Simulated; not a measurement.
We consider hcp Zr, described by r²SCAN (PAW).

Run with plane-wave cutoff 600 eV, 24×24×12 k mesh (along the axes of the cell as run), Fermi–Dirac smearing of 0.039 eV width (chosen automatically), scalar-relativistic PAW data made under PBE.

Computed at the level's own relaxed cell.

Hill averages of the elastic tensor: K = 95.1 GPa, G = 40.9 GPa. Volume 23.503 Å³/atom, mean atomic mass 91.224 u.

Question: Work out the density, the sound velocities of a polycrystal and the elastic Debye temperature, and Pugh's ratio at this level.

Answer: ρ = 1.66054 × 91.224/23.503 = 6.445 g/cm³. v_l = √[(K + 4G/3)/ρ] = 4.818 km/s and v_t = √(G/ρ) = 2.519 km/s. The mean follows from 3/v_m³ = 1/v_l³ + 2/v_t³: v_m = 2.818 km/s. Θ_D = (ħ/k_B) v_m (6π²/V)^(1/3) = 76.38 K Å s/km × 2.818 × 1.3607 Å⁻¹ = 293 K, counting all atoms of the cell. K/G = 2.33, to be set beside Pugh's rough bound of 1.75 between brittle and ductile metals.
